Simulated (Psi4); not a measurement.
**FH2SSi (SMILES F[SiH]S), step by step**

We compute a geometry optimisation (UM06-2X/6-31G*), then vibrational wavenumbers of FH2SSi. 

Program for the calculation: Psi4 1.11.

### Step 1. The structure to begin with

FH2SSi has 5 atoms, charge 0, and is taken as a doublet. As SMILES, `F[SiH]S`. The coordinates come from a PBE0-D4/def2-TZVP relaxation. The run starts from this shape.

Bond lengths: F1–Si2 1.603 Å, Si2–S3 2.122 Å, Si2–H4 1.489 Å, S3–H5 1.344 Å. Angles: F1–Si2–S3 112.5°, F1–Si2–H4 107.6°, S3–Si2–H4 105.3°, Si2–S3–H5 95.0°.

### Step 2. A geometry optimisation at UM06-2X/6-31G(d) (density fitting, Cartesian functions) (run 1)

The input, run.py:

```python
import psi4

psi4.set_memory(1600000000)
psi4.set_num_threads(1)
psi4.core.set_output_file('run.log', False)

molecule = psi4.geometry("""
0 2
F     -2.34760676    -0.99626361     2.14332737
Si    -1.18939362    -0.31747399    -0.57315393
S      2.64693938     0.82864491    -0.36244947
H     -1.17503170    -2.67679706    -2.10798949
H      2.15939004     3.02261694     0.82203086
units bohr
""")

psi4.set_options({
    'basis': '6-31G*',
    'reference': 'uks',
    'geom_maxiter': 60,
})

e_tot, wfn = psi4.optimize("m06-2x", return_wfn=True)
print(f'm06-2x energy: {e_tot:.10f} Eh')
molecule.save_xyz_file('final.xyz', False)
```

Started as:

```bash
python run.py
```

run.log:

```text
gradient() will perform analytic gradient computation.

   => Loading Basis Set <=

    Name: 6-31G*
    Role: ORBITAL
    Keyword: BASIS

         ---------------------------------------------------------
                                   SCF
                              UKS Reference
                        1 Threads,   1525 MiB Core
         ---------------------------------------------------------

  ==> Geometry <==

    Molecular point group: c1
    Full point group: C1

    Geometry (in Bohr), charge = 0, multiplicity = 2:

       Center              X                  Y                   Z               Mass
    ------------   -----------------  -----------------  -----------------  -----------------
         F           -2.443253323665    -0.984315638298     1.997576556435    18.998403162730
         SI          -1.285040183665    -0.305526018298    -0.718904743565    27.976926534650
         S            2.551292816335     0.840592881702    -0.508200283565    31.972071174400
         H           -1.270678263665    -2.664849088298    -2.253740303565     1.007825032230
         H            2.063743476335     3.034564911702     0.676280046435     1.007825032230

  Running in c1 symmetry.

  Rotational constants: A =      0.75549  B =      0.12863  C =      0.11404 [cm^-1]
  Rotational constants: A =  22648.87391  B =   3856.10210  C =   3418.85292 [MHz]
  Nuclear repulsion =  142.484404918695844

  Charge       = 0
  Multiplicity = 2
  Electrons    = 41
  Nalpha       = 21
  Nbeta        = 20

  ==> Algorithm <==

  SCF Algorithm Type is DF.
  DIIS enabled.
  MOM disabled.
  Fractional occupation disabled.
  Guess Type is SAD.
  Energy threshold   = 1.00e-08
  Density threshold  = 1.00e-08
  Integral threshold = 1.00e-12

  ==> Primary Basis <==

[... 117 lines left out ...]
   @DF-UKS iter   5:  -788.63693716526416   -1.10415e-04   5.13486e-05 DIIS
[... 18 lines left out ...]
   @S^2 Expected:                7.500000000E-01
[... 60 lines left out ...]
    VV10 Nonlocal Energy =                  0.0000000000000000
[... 295 lines left out ...]
                           Total Energy        Delta E     RMS |[F,P]|
[... 11 lines left out ...]
   @DF-UKS iter  10:  -788.63717763153818   -1.59162e-12   5.29839e-09 DIIS
[... 28 lines left out ...]
    Two-Electron Energy =                 471.2006106847984483
[... 127 lines left out ...]
	   Step    Total Energy     Delta E     Max Force     RMS Force      Max Disp      RMS Disp
[... 117 lines left out ...]
   @DF-UKS iter   7:  -788.63719985018713   -7.15090e-10   1.26354e-07 DIIS
[... 28 lines left out ...]
    Nuclear Repulsion Energy =            141.7386618367257540
[... 122 lines left out ...]
	                                 ==> Convergence Check <==
[... 111 lines left out ...]
   @DF-UKS iter   5:  -788.63720223130281   -7.14294e-10   1.44047e-07 DIIS
[... 25 lines left out ...]
  @DF-UKS Final Energy:  -788.63720223138534
[... 78 lines left out ...]
    Weights Tolerance      =       1.00E-15
[... 152 lines left out ...]
   @DF-UKS iter   4:  -788.63720291877257   -5.25120e-10   1.87064e-07 DIIS
[... 65 lines left out ...]
  @DF-UKS Final Energy:  -788.63720291885386
[... 78 lines left out ...]
    Weights Tolerance      =       1.00E-15
[... 36 lines left out ...]
	        --- Internal Coordinate Step in ANG or DEG, aJ/ANG or AJ/DEG ---
	-------------------------------------------------------------------------------
	           Coordinate      Previous         Force          Change          New
	           ----------      --------        ------          ------        ------
	               R(1,2)       1.61154       -0.00034       -0.00007       1.61146
	               R(2,3)       2.13416       -0.00035       -0.00013       2.13403
	               R(2,4)       1.48383       -0.00005       -0.00001       1.48382
[... 6 lines of this table left out ...]
	           D(4,2,3,5)     174.47708        0.00000       -0.02921     174.44787
	-------------------------------------------------------------------------------

	                                 ==> Convergence Check <==

	Measures of convergence in internal coordinates in au.

	Criteria marked as inactive (o), active & met (*), and active & unmet ( ).

	----------------------------------------------------------------------------------------------
	   Step    Total Energy     Delta E     Max Force     RMS Force      Max Disp      RMS Disp
	----------------------------------------------------------------------------------------------
	  Convergence Criteria     1.00e-06 *    3.00e-04 *             o    1.20e-03 *             o
	----------------------------------------------------------------------------------------------
	     5    -788.63720292   -6.87e-07 *    4.58e-05 *    2.92e-05 o    7.75e-04 *    3.73e-04 o  ~
	----------------------------------------------------------------------------------------------

Next Geometry in Ang
	Fragment 1 (Ang)

	    F  -1.2969267333  -0.5292242313   1.0683145810
	   Si  -0.6858605177  -0.1664097563  -0.3779836493
	    S   1.3538116858   0.4530265531  -0.2774429062
	    H  -0.6269604824  -1.4047214424  -1.1933557752
	    H   1.1516832101   1.6197486122   0.3575659381

    Final optimized geometry and variables:
    Molecular point group: c1
    Full point group: C1

    Geometry (in Bohr), charge = 0, multiplicity = 2:

    F           -2.450124581461    -0.999240096080     2.018935971586
    SI          -1.295873728882    -0.314706663520    -0.714806827944
    S            2.558636770676     0.856368013313    -0.524434059958
    H           -1.185318371056    -2.655065321893    -2.255303798841
    H            2.175670600076     3.060524921285     0.676440113275

[set-up sections that repeat, and orbital energies of the middle runs, are left out above]
```

On the terminal:

```text
Some dependencies such as QCElemental have not yet finished migration to pydantic v2. If issues are encountered please downgrade pydantic or upgrade QCElemental as appropriate
Optimizer: Optimization complete!
m06-2x energy: -788.6372029189 Eh
```

Wall time 47 s (1 thread of Intel Xeon Platinum 8259CL at 2.50GHz (Skylake/Cascade Lake), shared host); peak memory 0.63 GiB.

Step by step:

| step | energy from the first frame kept (eV) | largest force (eV/Å) |
| --- | --- | --- |
| 0 | 0.0000 | 0.4070 |
| 1 | -0.0061 | 0.0794 |
| 2 | -0.0067 | 0.0452 |
| 3 | -0.0068 | 0.0171 |
| 4 | -0.0068 | 0.0161 |

After the run. Bond lengths: F1–Si2 1.612 Å, Si2–S3 2.134 Å, Si2–H4 1.484 Å, S3–H5 1.344 Å. Angles: F1–Si2–S3 112.7°, F1–Si2–H4 108.7°, S3–Si2–H4 103.3°, Si2–S3–H5 97.5°.

### Step 3. Vibrational wavenumbers at UM06-2X/6-31G(d) (density fitting, Cartesian functions) (run 2)

The input, fh2ssi.dat:

```
memory 1.6 GB

molecule system {
  0 2
  F     -1.245936    -0.535098     1.145503
  Si    -0.635133    -0.172858    -0.301131
  S      1.404586     0.446848    -0.200391
  H     -0.576629    -1.411323    -1.116327
  H      1.201929     1.613237     0.435085
}

set globals {
  reference                  uks
  t                          298.15
  rotational_symmetry_number 1
}

result, w = freq('m06-2x/6-31G*', return_wfn=True)
print_variables()
```

Started as:

```bash
psi4 -n 1 fh2ssi.dat fh2ssi.out
```


```text
[...]
   @DF-UKS iter  11:  -788.63720269846078   -7.66249e-11   3.49928e-08 DIIS
[...]
   @S^2 Observed:                7.524599370E-01
[...]
   @DF-UKS iter   2:  -788.59512513188247   -1.24295e-02   6.09569e-03 DIIS/ADIIS
[...]
```

The script printed:

```text
Warning: used thermodynamics relations inappropriate for low-frequency modes: ['163.8851' '251.9790' '515.6866' '612.2284']
```

Run time: 4.6 min. Hardware: 1 thread of Intel Xeon Platinum 8259CL at 2.50GHz (Skylake/Cascade Lake), shared host; peak memory 0.62 GiB.

### Step 4. Summary of results

| quantity | value |
| --- | --- |
| run 1, UM06-2X/6-31G*: total energy at the end | -788.63720 Eh |
| run 1, UM06-2X/6-31G*: dipole moment | 1.35 D |
| run 1, UM06-2X/6-31G*: HOMO energy (highest over α and β) | -7.43 eV |
| run 1, UM06-2X/6-31G*: LUMO energy (lowest over α and β) | -2.10 eV |
| run 1, UM06-2X/6-31G*: ⟨S²⟩ | 0.752 |
| run 2, UM06-2X/6-31G*: lowest harmonic wavenumber | 164 cm⁻¹ |
| run 2, UM06-2X/6-31G*: highest harmonic wavenumber | 2742 cm⁻¹ |
| run 2, UM06-2X/6-31G*: zero-point energy | 54.8 kJ/mol |
| run 2, UM06-2X/6-31G*: ideal-gas entropy at 298.15 K (symmetry number 1 as used) | 70.8 cal/(mol K) |

The optimisation (run 1, UM06-2X/6-31G*) took 5 steps and changed the energy by -0.007 eV. All 9 modes are real, so the shape is a minimum at this level.
